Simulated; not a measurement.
A calculation on 1T (CdI2-type) TaS₂ (undistorted form, which takes a superstructure on cooling) returned lattice constant a 3.325 Å, lattice parameter c 5.884 Å.

### Question
Which level of theory produced these numbers?
A. PBE0-D4
B. PBE0
C. PBE
D. PBE+SOC

### Answer
A, PBE0-D4

The others give: PBE 3.378 Å, 6.831 Å; PBE0 3.355 Å, 6.537 Å; PBE+SOC 3.377 Å, 6.830 Å.

Unless a cell is named, each level is at its own relaxed cell (PBE 22.50, PBE+SOC 22.49, PBE0 21.24, PBE0-D4 18.78 Å³/atom).

Caveats: exact exchange on metals is sensitive to the k mesh and can open a false gap (PBE0, PBE0-D4); for a layered or molecular solid the relaxed cell lies over 5 % above the published volume, where the minimum can be shallow (PBE, PBE0, PBE+SOC); the cell comes from a level without a dispersion term, which matters for the spacing of layers, chains or molecules (PBE, PBE0, PBE+SOC). The program's density-functional and Hartree–Fock values are scalar-relativistic unless marked +SOC, with PAW data made under PBE.
